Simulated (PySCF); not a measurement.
One of the candidates below gave these computed data.

All candidates are C3H7N.

| technique | computed result |
| --- | --- |
| NMR, other nuclei | isotropic shieldings of nuclei other than C and H, by class: 230 (1 N) ppm [GIAO PBE0/pcSseg-1] |
| Polarisability | 47.9 au [PBE0/def2-SVPD] |
| Triplet | lowest triplet excitation (Tamm–Dancoff): 4.46 eV [TDA PBE0/def2-SVPD] |
| 1H NMR | chemical shifts (computed TMS as zero) by class: 6.40 (1 H), 5.46 (1 H), 5.27 (1 H), 3.68 (2 H), 0.52 (2 H) ppm [GIAO PBE0/pcSseg-1] |
| 13C NMR | chemical shifts (computed TMS as zero) by class: 150.4 (1 C), 120.8 (1 C), 53.3 (1 C) ppm [GIAO PBE0/pcSseg-1] |
| Rotational structure | rotational constants A, B, C: 26.690, 4.277, 4.098 GHz [GFN2-xTB] |
| Dipole | 1.23 D [PBE0/def2-SVPD] |
| UV, first state | lowest singlet excitation: 5.92 eV (210 nm, f = 0.017) [TDDFT PBE0/def2-SVPD] |

The electronic properties come from PySCF, for the isolated species, density fitting. Levels stand in brackets. Geometry: GFN2-xTB, one conformer, isolated molecule. Each NMR value is the plain mean over a class of atoms that symmetry, rotation or inversion makes alike.

Question: Which candidate is it?
A. `C1CNC1`
B. `[H]/N=C\CC`
C. `C=CCN`

Answer: C. It is `C=CCN`. Numbering: `[CH2:1]=[CH:2][CH2:3][NH2:4]`. Its formula, C3H7N, gives 1 degree of unsaturation: 0 rings and 1 π bond in the structure found. 3 carbons fall into 3 classes; from least to most shielded: alkene CH carbon [C2] (150.4 ppm), terminal =CH2 carbon [C1] (120.8 ppm), sp3 carbon bound to nitrogen [C3] (53.3 ppm). Hydrogen classes from least to most shielded: 1 H on an alkene CH carbon, C2 (6.40 ppm), 1 H on a terminal =CH2 carbon, C1 (5.46 ppm), 1 H on a terminal =CH2 carbon, C1 (5.27 ppm), 2 H on an sp3 carbon bound to nitrogen, C3 (3.68 ppm), 2 H on a primary amine nitrogen, N4 (0.52 ppm). The other shieldings belong to: 230 ppm, primary amine nitrogen [N4]. The optimised geometry has point group C1 and is an asymmetric top.

The others, at the same levels:
- `[H]/N=C\CC` fails: its computed 13C shifts are 178.7 (1 C), 40.4 (1 C), 12.6 (1 C) ppm, 1H shifts are 10.66 (1 H), 7.73 (1 H), 2.00 (2 H), 1.14 (3 H) ppm and rotational constant A is 25.495 GHz (against 26.690 GHz).
- `C1CNC1` fails: it has 2 carbon classes against 3; its computed 13C shifts are 50.6 (2 C), 21.4 (1 C) ppm, 1H shifts are 3.83 (4 H), 2.27 (2 H), 0.35 (1 H) ppm and rotational constant A is 11.639 GHz (against 26.690 GHz).

Each candidate is one conformer, not necessarily the lowest. The conformers computed, where there is a choice (atom-mapped SMILES and torsion angles):
- `[CH2:1]=[CH:2][CH2:3][NH2:4]`: C1–C2–C3–N4 -133°, H–N4–C3–C2 -179°, H–N4–C3–C2 62°
- `[H]/[N:4]=[CH:3]\[CH2:2][CH3:1]`: C1–C2–C3–N4 131°

Cost: 6 timed runs behind this (inputs of 11 atoms) took 5.9 to 13 s of wall time each (median 8.2 s), on one thread (processor not recorded). Among them: PBE0/pcSseg-1 NMR shielding (3 runs), 5.9 to 7.9 s each; TDDFT PBE0/def2-SVPD, 13 s. Each time covers all that its run computed.
